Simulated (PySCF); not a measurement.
Input file for PySCF: D3(BJ) and D4 dispersion corrections on H2O (SMILES O).

```python
from pyscf import gto
from pyscf.dispersion import dftd3, dftd4

mol = gto.M(
    atom='''
    O     0.46462237    0.31230193    0.34750096
    H     0.07303512   -0.46952391   -0.05624283
    H    -0.11752488    1.04178970    0.10951450
    ''',
    basis='def2-svp',
    charge=0, spin=0, verbose=0, max_memory=1800)
d3, d4 = {}, {}
for xc in ['hf', 'pbe', 'blyp', 'revpbe', 'tpss', 'r2scan', 'b3lyp', 'pbe0', 'bhlyp', 'camb3lyp', 'b2plyp']:
    d3[xc] = float(dftd3.DFTD3Dispersion(mol, xc=xc, version='d3bj', atm=False).get_dispersion()['energy'])
    print(f'D3(BJ) {xc:10s} {d3[xc]:14.8f} Eh')
for xc in ['hf', 'pbe', 'blyp', 'revpbe', 'tpss', 'r2scan', 'b3lyp', 'pbe0', 'bhlyp', 'camb3lyp', 'b2plyp']:
    d4[xc] = float(dftd4.DFTD4Dispersion(mol, xc={'camb3lyp': 'cam-b3lyp'}.get(xc, xc), atm=True).get_dispersion()['energy'])
    print(f'D4     {xc:10s} {d4[xc]:14.8f} Eh')
```

The log:

```
D3(BJ) hf            -0.00450136 Eh
D3(BJ) pbe           -0.00035943 Eh
D3(BJ) blyp          -0.00071915 Eh
D3(BJ) revpbe        -0.00106184 Eh
D3(BJ) tpss          -0.00042042 Eh
D3(BJ) r2scan        -0.00008484 Eh
D3(BJ) b3lyp         -0.00057382 Eh
D3(BJ) pbe0          -0.00027685 Eh
D3(BJ) bhlyp         -0.00040941 Eh
D3(BJ) camb3lyp      -0.00021234 Eh
D3(BJ) b2plyp        -0.00023428 Eh
D4     hf            -0.00098324 Eh
D4     pbe           -0.00019580 Eh
D4     blyp          -0.00047292 Eh
D4     revpbe        -0.00094925 Eh
D4     tpss          -0.00026712 Eh
D4     r2scan        -0.00004686 Eh
D4     b3lyp         -0.00031029 Eh
D4     pbe0          -0.00015672 Eh
D4     bhlyp         -0.00018235 Eh
D4     camb3lyp      -0.00014973 Eh
D4     b2plyp        -0.00013383 Eh
```

The run finished.

Cost: roughly 0.010 core-seconds.
